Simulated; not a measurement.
# C₃H₁₂S₃: geometry at several levels, part 2 of 4

Aim: geometry at several levels, for C₃H₁₂S₃, with the cost of each level.

Gaussian bases. The steps go on from the part before.

## 3. Relaxation, HF/STO-3G

File input.yaml:

```yaml
crystal:
  periodic: [false, false, false]
  atoms:
    - { symbol: C, position_ang: [0.8568593, -1.00725205, -2.11829993] }
    - { symbol: S, position_ang: [0.21525254, -1.96665987, -0.69979772] }
    - { symbol: C, position_ang: [1.40911711, -0.12625158, 2.93278714] }
    - { symbol: S, position_ang: [2.19666156, 0.37742499, 1.36066796] }
    - { symbol: C, position_ang: [-1.24435139, 2.17694858, -0.99287645] }
    - { symbol: S, position_ang: [-1.3175797, 1.21713946, 0.56242661] }
    - { symbol: H, position_ang: [0.05390444, -0.77746986, -2.8449404] }
    - { symbol: H, position_ang: [1.3443809, -0.06826512, -1.78725129] }
    - { symbol: H, position_ang: [1.61415353, -1.63918192, -2.61979245] }
    - { symbol: H, position_ang: [-0.63842806, -0.97773767, -0.24475563] }
    - { symbol: H, position_ang: [1.6402251, 0.65973579, 3.67628701] }
    - { symbol: H, position_ang: [0.30798589, -0.20551096, 2.83207614] }
    - { symbol: H, position_ang: [1.81932211, -1.08873684, 3.29347021] }
    - { symbol: H, position_ang: [1.71618085, -0.69707634, 0.62912747] }
    - { symbol: H, position_ang: [-0.88469492, 3.20789582, -0.81000095] }
    - { symbol: H, position_ang: [-0.60363946, 1.68699744, -1.75074193] }
    - { symbol: H, position_ang: [-2.27767041, 2.22866896, -1.38528714] }
    - { symbol: H, position_ang: [0.04596062, 1.21501117, 0.81072133] }
basis:
  gaussian: { orbitals: STO-3G }
hamiltonian:
  xc: hf
relax:
  f_tol: 0.004
  max_steps: 150
```

Command:

```
dft run input.yaml --threads 4 --pin off --max-ram 10240MiB --backend cpu --events-out ev --progress --plain --runs-dir out
```

The log of the run:

```text
Warning: RAYON_NUM_THREADS=4 ignored (pool sized by the plan → 4); use --threads N
The last accepted step is kept in <dir> (removed where the run ends without a failure and the disk answers)
Engine: dft, aarch64-unknown-linux-gnu
Functional definition: HF
  exchange = exact_x
  correlation = 0
741 factors; integrals over basis functions are off by at most 1.2e-5 eV
mean field evaluation 1: about -35336.1998 eV, gradient 2.2e1 eV
mean field evaluation 2: about -35336.3994 eV, gradient 2.2e1 eV
mean field evaluation 4: about -35338.6899 eV, gradient 1.4e0 eV
mean field evaluation 8: about -35338.6999 eV, gradient 1.0e-5 eV
mean field -35338.69992765 eV, -1298.6732689099 hartree, gradient 3.4e-5 eV, S^2 0.000000; 0 other end points of the search recorded, 0 dependent functions left out
the calculation of the forces begins
reference -35338.69992765 eV, -1298.6732689099 hartree; 39, 39 occupied and 15, 15 virtual orbitals, 741 factors
relax step   1: F+E_penalty+E_count = -35338.69992765 eV  Δ(F+E_penalty+E_count) = +0.000e0 eV  max|allowed force component| = 1.828e0 eV/Å  Δτ_max = 0.0000 Å  (21 SCF iters, accepted)
these checks for a lower state are left out or cut short: starts, cluster_reference, orbital_swaps, neighbouring_geometries, increment
741 factors; integrals over basis functions are off by at most 1.4e-5 eV
mean field -35339.09652608 eV, -1298.6878436336 hartree, gradient 8.3e-5 eV, S^2 0.000000; 0 other end points of the search recorded, 0 dependent functions left out
the calculation of the forces begins
reference -35339.09652608 eV, -1298.6878436336 hartree; 39, 39 occupied and 15, 15 virtual orbitals, 741 factors
relax step   2: F+E_penalty+E_count = -35339.09652608 eV  Δ(F+E_penalty+E_count) = -3.966e-1 eV  max|allowed force component| = 3.935e-1 eV/Å  Δτ_max = 0.1968 Å  (26 SCF iters, accepted)
these checks for a lower state are left out or cut short: starts, cluster_reference, orbital_swaps, neighbouring_geometries, increment
741 factors; integrals over basis functions are off by at most 1.4e-5 eV
mean field evaluation 16: about -35338.8516 eV, gradient 3.8e0 eV
mean field -35339.13356797 eV, -1298.6892048977 hartree, gradient 8.1e-5 eV, S^2 0.000000; 0 other end points of the search recorded, 0 dependent functions left out
the calculation of the forces begins
reference -35339.13356797 eV, -1298.6892048977 hartree; 39, 39 occupied and 15, 15 virtual orbitals, 741 factors
relax step   3: F+E_penalty+E_count = -35339.13356797 eV  Δ(F+E_penalty+E_count) = -3.704e-2 eV  max|allowed force component| = 2.608e-1 eV/Å  Δτ_max = 0.1912 Å  (25 SCF iters, accepted)
[... from here on, the SCF cycles and remarks between the steps are left out ...]
relax step   4: F+E_penalty+E_count = -35339.14345688 eV  Δ(F+E_penalty+E_count) = -9.889e-3 eV  max|allowed force component| = 7.679e-2 eV/Å  Δτ_max = 0.0957 Å  (19 SCF iters, accepted)
relax step   5: F+E_penalty+E_count = -35339.14372450 eV  Δ(F+E_penalty+E_count) = -2.676e-4 eV  max|allowed force component| = 8.695e-2 eV/Å  Δτ_max = 0.0240 Å  (19 SCF iters, accepted)
relax step   6: F+E_penalty+E_count = -35339.14740075 eV  Δ(F+E_penalty+E_count) = -3.676e-3 eV  max|allowed force component| = 5.912e-2 eV/Å  Δτ_max = 0.0897 Å  (20 SCF iters, accepted)
relax step   7: F+E_penalty+E_count = -35339.14977461 eV  Δ(F+E_penalty+E_count) = -2.374e-3 eV  max|allowed force component| = 1.488e-1 eV/Å  Δτ_max = 0.1421 Å  (25 SCF iters, accepted)
relax step   8: F+E_penalty+E_count = -35339.15120643 eV  Δ(F+E_penalty+E_count) = -1.432e-3 eV  max|allowed force component| = 1.133e-1 eV/Å  Δτ_max = 0.0457 Å  (20 SCF iters, accepted)
relax step   9: F+E_penalty+E_count = -35339.15271744 eV  Δ(F+E_penalty+E_count) = -1.511e-3 eV  max|allowed force component| = 5.488e-2 eV/Å  Δτ_max = 0.0660 Å  (20 SCF iters, accepted)
relax step  10: F+E_penalty+E_count = -35339.15234344 eV  Δ(F+E_penalty+E_count) = +3.740e-4 eV  max|allowed force component| = 1.578e-1 eV/Å  Δτ_max = 0.1436 Å  (25 SCF iters, rejected (line search))
relax step  11: F+E_penalty+E_count = -35339.15384369 eV  Δ(F+E_penalty+E_count) = -1.126e-3 eV  max|allowed force component| = 4.587e-2 eV/Å  Δτ_max = 0.0704 Å  (20 SCF iters, accepted)
relax step  12: F+E_penalty+E_count = -35339.15392464 eV  Δ(F+E_penalty+E_count) = -8.095e-5 eV  max|allowed force component| = 1.342e-1 eV/Å  Δτ_max = 0.0976 Å  (25 SCF iters, accepted)
relax step  13: F+E_penalty+E_count = -35339.15522507 eV  Δ(F+E_penalty+E_count) = -1.300e-3 eV  max|allowed force component| = 5.203e-2 eV/Å  Δτ_max = 0.0120 Å  (20 SCF iters, accepted)
relax step  14: F+E_penalty+E_count = -35339.15575419 eV  Δ(F+E_penalty+E_count) = -5.291e-4 eV  max|allowed force component| = 3.010e-3 eV/Å  Δτ_max = 0.0218 Å  (19 SCF iters, accepted)
relax step  15: F+E_penalty+E_count = -35339.15655038 eV  Δ(F+E_penalty+E_count) = -7.962e-4 eV  max|allowed force component| = 1.815e-2 eV/Å  Δτ_max = 0.0701 Å  (20 SCF iters, accepted)
relax step  16: F+E_penalty+E_count = -35339.14995478 eV  Δ(F+E_penalty+E_count) = +6.596e-3 eV  max|allowed force component| = 2.527e-1 eV/Å  Δτ_max = 0.1951 Å  (24 SCF iters, rejected (line search))
relax step  17: F+E_penalty+E_count = -35339.15430060 eV  Δ(F+E_penalty+E_count) = +2.250e-3 eV  max|allowed force component| = 1.106e-1 eV/Å  Δτ_max = 0.0194 Å  (19 SCF iters, rejected (line search))
relax step  18: F+E_penalty+E_count = -35339.15671335 eV  Δ(F+E_penalty+E_count) = -1.630e-4 eV  max|allowed force component| = 3.515e-3 eV/Å  Δτ_max = 0.0095 Å  (20 SCF iters, accepted)
relax step  19: F+E_penalty+E_count = -35339.15751439 eV  Δ(F+E_penalty+E_count) = -8.010e-4 eV  max|allowed force component| = 5.662e-2 eV/Å  Δτ_max = 0.0782 Å  (19 SCF iters, accepted)
relax step  20: F+E_penalty+E_count = -35339.15736616 eV  Δ(F+E_penalty+E_count) = +1.482e-4 eV  max|allowed force component| = 1.276e-1 eV/Å  Δτ_max = 0.0747 Å  (25 SCF iters, rejected (line search))
relax step  21: F+E_penalty+E_count = -35339.15790704 eV  Δ(F+E_penalty+E_count) = -3.926e-4 eV  max|allowed force component| = 3.091e-2 eV/Å  Δτ_max = 0.0363 Å  (18 SCF iters, accepted)
relax step  22: F+E_penalty+E_count = -35339.15827506 eV  Δ(F+E_penalty+E_count) = -3.680e-4 eV  max|allowed force component| = 4.808e-2 eV/Å  Δτ_max = 0.0737 Å  (20 SCF iters, accepted)
relax step  23: F+E_penalty+E_count = -35339.15853719 eV  Δ(F+E_penalty+E_count) = -2.621e-4 eV  max|allowed force component| = 4.616e-2 eV/Å  Δτ_max = 0.0151 Å  (19 SCF iters, accepted)
relax step  24: F+E_penalty+E_count = -35339.15887793 eV  Δ(F+E_penalty+E_count) = -3.407e-4 eV  max|allowed force component| = 4.321e-2 eV/Å  Δτ_max = 0.0431 Å  (19 SCF iters, accepted)
relax step  25: F+E_penalty+E_count = -35339.15909866 eV  Δ(F+E_penalty+E_count) = -2.207e-4 eV  max|allowed force component| = 4.502e-2 eV/Å  Δτ_max = 0.0641 Å  (19 SCF iters, accepted)
relax step  26: F+E_penalty+E_count = -35339.15924378 eV  Δ(F+E_penalty+E_count) = -1.451e-4 eV  max|allowed force component| = 2.558e-2 eV/Å  Δτ_max = 0.0033 Å  (20 SCF iters, accepted)
relax step  27: F+E_penalty+E_count = -35339.15929787 eV  Δ(F+E_penalty+E_count) = -5.409e-5 eV  max|allowed force component| = 6.442e-4 eV/Å  Δτ_max = 0.0055 Å  (20 SCF iters, accepted)
relax step  28: F+E_penalty+E_count = -35339.15939659 eV  Δ(F+E_penalty+E_count) = -9.873e-5 eV  max|allowed force component| = 7.017e-3 eV/Å  Δτ_max = 0.0341 Å  (19 SCF iters, accepted)
relax step  29: F+E_penalty+E_count = -35339.15934268 eV  Δ(F+E_penalty+E_count) = +5.392e-5 eV  max|allowed force component| = 4.183e-2 eV/Å  Δτ_max = 0.0714 Å  (19 SCF iters, rejected (line search))
relax step  30: F+E_penalty+E_count = -35339.15946782 eV  Δ(F+E_penalty+E_count) = -7.123e-5 eV  max|allowed force component| = 8.942e-3 eV/Å  Δτ_max = 0.0347 Å  (19 SCF iters, accepted)
relax step  31: F+E_penalty+E_count = -35339.15949063 eV  Δ(F+E_penalty+E_count) = -2.281e-5 eV  max|allowed force component| = 1.827e-2 eV/Å  Δτ_max = 0.0402 Å  (19 SCF iters, accepted)
relax step  32: F+E_penalty+E_count = -35339.15951093 eV  Δ(F+E_penalty+E_count) = -2.030e-5 eV  max|allowed force component| = 1.387e-2 eV/Å  Δτ_max = 0.0032 Å  (20 SCF iters, accepted)
relax step  33: F+E_penalty+E_count = -35339.15952888 eV  Δ(F+E_penalty+E_count) = -1.795e-5 eV  max|allowed force component| = 6.154e-3 eV/Å  Δτ_max = 0.0078 Å  (20 SCF iters, accepted)
these checks for a lower state are left out or cut short: starts, cluster_reference, orbital_swaps, neighbouring_geometries, increment
741 factors; integrals over basis functions are off by at most 1.6e-5 eV
mean field -35339.15954310 eV, -1298.6901594663 hartree, gradient 7.9e-5 eV, S^2 0.000000; 0 other end points of the search recorded, 0 dependent functions left out
the calculation of the forces begins
reference -35339.15954310 eV, -1298.6901594663 hartree; 39, 39 occupied and 15, 15 virtual orbitals, 741 factors
relax step  34: F+E_penalty+E_count = -35339.15954310 eV  Δ(F+E_penalty+E_count) = -1.422e-5 eV  max|allowed force component| = 2.885e-3 eV/Å  Δτ_max = 0.0171 Å  (20 SCF iters, accepted)
741 factors; integrals over basis functions are off by at most 1.6e-5 eV
mean field evaluation 192: about -35339.1611 eV, gradient 7.2e-5 eV
mean field -35339.15954310 eV, -1298.6901594663 hartree, gradient 7.9e-5 eV, S^2 0.000000; 1 other end points of the search recorded, 0 dependent functions left out
the calculation of the forces begins
reference -35339.15954310 eV, -1298.6901594663 hartree; 39, 39 occupied and 15, 15 virtual orbitals, 741 factors
Total energy: -35339.15954310 eV, -1298.6901594663 hartree
Atom 0 at     0.908583    -1.641696    -2.494390 Å, force     0.000274    -0.000596     0.001866 eV/Å
Atom 1 at     0.368972    -2.069626    -0.834121 Å, force     0.001587    -0.001067     0.001143 eV/Å
Atom 2 at     1.696474    -0.198605     3.303665 Å, force     0.000018     0.000788    -0.000803 eV/Å
Atom 3 at     1.887234     0.731284     1.777425 Å, force     0.000248     0.002885    -0.001134 eV/Å
Atom 4 at    -1.368189     2.766263    -0.933560 Å, force     0.000060    -0.000590     0.001375 eV/Å
Atom 5 at    -1.820861     1.361993     0.092908 Å, force    -0.001560    -0.001271    -0.000186 eV/Å
Atom 6 at     0.144197    -1.847243    -3.238772 Å, force    -0.001833    -0.000470    -0.002375 eV/Å
Atom 7 at     1.188615    -0.595037    -2.577975 Å, force     0.000525     0.002107    -0.000163 eV/Å
Atom 8 at     1.780305    -2.239417    -2.739560 Å, force     0.000591    -0.001100     0.000178 eV/Å
Atom 9 at    -0.656881    -1.222081    -0.809671 Å, force    -0.000864     0.000908    -0.000718 eV/Å
Atom 10 at     1.758010     0.491084     4.139057 Å, force     0.000018     0.000698    -0.000251 eV/Å
Atom 11 at     0.735939    -0.703758     3.358929 Å, force    -0.002473    -0.001202     0.000359 eV/Å
Atom 12 at     2.477337    -0.943705     3.429060 Å, force     0.002021    -0.002132     0.000663 eV/Å
Atom 13 at     1.768227    -0.319912     0.969529 Å, force    -0.000061    -0.001171     0.000892 eV/Å
Atom 14 at    -1.314631     3.689772    -0.363487 Å, force     0.000525     0.001170     0.000495 eV/Å
Atom 15 at    -0.412523     2.620691    -1.430017 Å, force     0.000976     0.000707    -0.000802 eV/Å
Atom 16 at    -2.125318     2.892800    -1.700379 Å, force    -0.001544     0.000300    -0.001848 eV/Å
Atom 17 at    -0.761849     1.442874     0.895179 Å, force     0.001492     0.000038     0.001309 eV/Å
Dipole moment:     0.064299     0.057205    -0.101021 e Å
```

Wall time 30 s (4 threads of Arm Neoverse N1, shared host); peak memory 0.13 GiB.

Relaxation path:

```
step  E - E(step 1) (eV)  largest force component (eV/Å)
   1              0.0000                          1.8280
   2             -0.3966                          0.3935
   3             -0.4336                          0.2608
   4             -0.4435                          0.0768
   5             -0.4438                          0.0870
   6             -0.4475                          0.0591
   7             -0.4498                          0.1488
   8             -0.4513                          0.1133
   9             -0.4528                          0.0549
  10             -0.4524                          0.1578
  11             -0.4539                          0.0459
  12             -0.4540                          0.1342
  13             -0.4553                          0.0520
  14             -0.4558                          0.0030
  15             -0.4566                          0.0181
  16             -0.4500                          0.2526
  17             -0.4544                          0.1106
  18             -0.4568                          0.0035
  19             -0.4576                          0.0566
  20             -0.4574                          0.1276
  21             -0.4580                          0.0309
  22             -0.4583                          0.0481
  23             -0.4586                          0.0462
  24             -0.4590                          0.0432
  25             -0.4592                          0.0450
  26             -0.4593                          0.0256
  27             -0.4594                          0.0006
  28             -0.4595                          0.0070
  29             -0.4594                          0.0418
  30             -0.4595                          0.0089
  31             -0.4596                          0.0183
  32             -0.4596                          0.0139
  33             -0.4596                          0.0062
  34             -0.4596                          0.0029
```

Step 1 is the start. Steps 10, 16, 17, 20, 29 were tried and not accepted.

Before: Bond lengths (14 of 15 bonds, heavy atoms first): C1–S2 1.829 Å, C3–S4 1.829 Å, C5–S6 1.829 Å, C1–H7 1.107 Å, C1–H8 1.109 Å, C1–H9 1.106 Å, S2–H10 1.383 Å, C3–H11 1.106 Å, C3–H12 1.109 Å, C3–H13 1.107 Å, S4–H14 1.386 Å, C5–H15 1.107 Å, C5–H16 1.107 Å, C5–H17 1.107 Å. Angles (14 of 21 angles, heavy atoms first): C1–S2–H10 95.5°, S2–C1–H7 111.3°, S2–C1–H8 111.5°, S2–C1–H9 107.0°, C3–S4–H14 95.2°, S4–C3–H11 107.0°, S4–C3–H12 111.7°, S4–C3–H13 111.1°, C5–S6–H18 96.5°, S6–C5–H15 111.2°, S6–C5–H16 111.9°, S6–C5–H17 106.8°, H7–C1–H8 109.8°, H7–C1–H9 108.5°.

After: Bond lengths (14 of 15 bonds, heavy atoms first): C1–S2 1.797 Å, C3–S4 1.797 Å, C5–S6 1.797 Å, C1–H7 1.087 Å, C1–H8 1.087 Å, C1–H9 1.085 Å, S2–H10 1.331 Å, C3–H11 1.085 Å, C3–H12 1.087 Å, C3–H13 1.087 Å, S4–H14 1.331 Å, C5–H15 1.087 Å, C5–H16 1.087 Å, C5–H17 1.085 Å. Angles (14 of 21 angles, heavy atoms first): C1–S2–H10 95.6°, S2–C1–H7 112.1°, S2–C1–H8 112.2°, S2–C1–H9 108.6°, C3–S4–H14 95.6°, S4–C3–H11 108.6°, S4–C3–H12 112.2°, S4–C3–H13 112.1°, C5–S6–H18 95.5°, S6–C5–H15 112.1°, S6–C5–H16 112.2°, S6–C5–H17 108.6°, H7–C1–H8 108.1°, H7–C1–H9 107.8°.

(Continued in part 3 of 4.)
